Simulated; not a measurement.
## Relative stability

Two relaxed structures of C$_{3}$H$_{4}$N (charge -1), closed shell (PBE0-D4/def2-TZVPD; forces vanish, vibrations not checked).

A:

```xyz
8
angstrom
C -0.4985 1.7176 -0.1885
C -0.4440 0.3861 -0.0451
C -0.5007 -0.8882 0.0774
N 0.5690 -1.7396 0.4215
H -0.3708 2.2061 -1.1567
H -0.7044 2.3869 0.6495
H 1.4966 -1.3933 0.1735
H 0.4529 -2.6755 0.0684
```

B:

| atom | x (Å) | y (Å) | z (Å) |
| --- | --- | --- | --- |
| C1 | -0.3821 | 1.6486 | -0.0906 |
| C2 | -0.7756 | 0.2340 | 0.0701 |
| C3 | -0.2023 | -0.8664 | 0.2709 |
| N4 | 0.2655 | -2.0247 | 0.5764 |
| H5 | -0.6729 | 2.0513 | -1.0729 |
| H6 | -0.8805 | 2.3026 | 0.6410 |
| H7 | 0.7040 | 1.8390 | 0.0135 |
| H8 | 0.5101 | -2.5480 | -0.2631 |

Computed with an electronic-structure code (basis: def2-TZVPPD); correlated methods freeze the cores. B3LYP uses VWN-RPA correlation.

Which structure is lower at CCSD(T), and by how much? (Judge from chemistry; the value comes from the calculation.)

Computed: B, by 75.1 kJ/mol (electronic energy, against the other). By their contacts, A is C₃H₄N ([CH2][C][C][NH2]), total charge -1 and B is C₃H₄N ([CH3][C][C][NH]), total charge -1.

All methods give the same order:

```tsv
method	E(B) − E(A) (kJ/mol)
PBE-D4	-71.3
r2SCAN-D4	-75.6
PBE0-D4	-72.5
B3LYP-D4	-70.4
wB97M-V	-69.3
HF	-71.5
MP2	-85.6
CCSD	-73.7
CCSD(T)	-75.1
```

T1 diagnostic: at most 0.019.

Labels in which every atom is bracketed show which atoms are joined, not bond orders.

For scale, one of the runs: CCSD(T)/def2-TZVPPD, 216 basis functions, launched by `dft run in.yaml --threads 2 --pin off --events-out ev --progress --plain --max-ram 4352MiB`. The run took 93 s on 2 CPU threads of an Arm Neoverse V2 (shared host), with 3.3 GiB of host memory at its peak.
